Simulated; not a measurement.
We consider rock-salt MgSe, described by rVV10 (PAW).

Numerical settings: plane-wave cutoff 500 eV, 10×10×10 k mesh, gaussian smearing 0.02 eV, scalar-relativistic PAW data made under PBE.

Cell (relaxed at this level):

```cif
data_MgSe
_chemical_formula_sum 'Mg1 Se1'
_space_group_name_H-M_alt 'P 1'
_space_group_IT_number 1
_cell_length_a 3.91155
_cell_length_b 3.91155
_cell_length_c 3.91155
_cell_angle_alpha 60.000
_cell_angle_beta 60.000
_cell_angle_gamma 60.000
loop_
_space_group_symop_operation_xyz
  'x, y, z'
loop_
_atom_site_label
_atom_site_type_symbol
_atom_site_fract_x
_atom_site_fract_y
_atom_site_fract_z
_atom_site_occupancy
Mg1 Mg 0.00000 0.00000 0.00000 1
Se1 Se 0.50000 0.50000 0.50000 1
```

Estimate the band gap that the calculation returns.


- band gap = 1.67 eV (on the SCF k mesh)

Spin–orbit coupling is not included.

Computed values are for the static lattice.
